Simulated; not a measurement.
Reaction: C3H8O (SMILES CCCO) → CH3 (SMILES [CH3], doublet) + C2H5O (SMILES [CH2]CO, doublet) (the C-C bond breaks)
Each species at its own B3LYP-D3(BJ)/def2-TZVP minimum, one conformer.

Total energies in hartree. Open shells are spin-unrestricted; no spin-orbit coupling. Cores are frozen in correlated methods. No relativity.

```csv
species,HF/cc-pVTZ,CCSD(T)/cc-pVTZ,HF/cc-pVQZ,CCSD(T)/cc-pVQZ,CCSD(T)/cc-pVDZ,CCSDT(Q)/cc-pVDZ
1: C3H8O (SMILES C(C)CO),-193.19017,-194.03478,-193.20431,-194.09592,-193.82103,-193.82313
"2: CH3 (SMILES [CH3], doublet)",-39.57748,-39.76098,-39.58026,-39.77245,-39.71583,-39.71634
"3: C2H5O (SMILES OC[CH2], doublet)",-153.50816,-154.12077,-153.51994,-154.16940,-153.95376,-153.95544
```

### Question
Work out the bond dissociation energy (enthalpy at 298 K, B3LYP-D3(BJ) rigid-rotor harmonic-oscillator terms) in kcal/mol: take Hartree-Fock from cc-pVQZ, extrapolate the CCSD(T) correlation energy as X^-3 (X = 3, 4), and add CCSDT(Q) - CCSD(T) in cc-pVDZ. The further terms named in the bracket sum to -0.01108 hartree. 1 hartree = 627.51 kcal/mol.

### Answer

Species 1: correlation (64·(-0.89161) - 27·(-0.84461))/37 = -0.92591; step -0.00210; E1 = -193.20431 + (-0.92591) + (-0.00210) = -194.13232
Species 2: correlation (64·(-0.19219) - 27·(-0.18350))/37 = -0.19853; step -0.00051; E2 = -39.58026 + (-0.19853) + (-0.00051) = -39.77930
Species 3: correlation (64·(-0.64946) - 27·(-0.61261))/37 = -0.67635; step -0.00168; E3 = -153.51994 + (-0.67635) + (-0.00168) = -154.19797
-1·E1 +1·E2 +1·E3 -0.01108 = 0.14397 hartree = 90.3 kcal/mol.
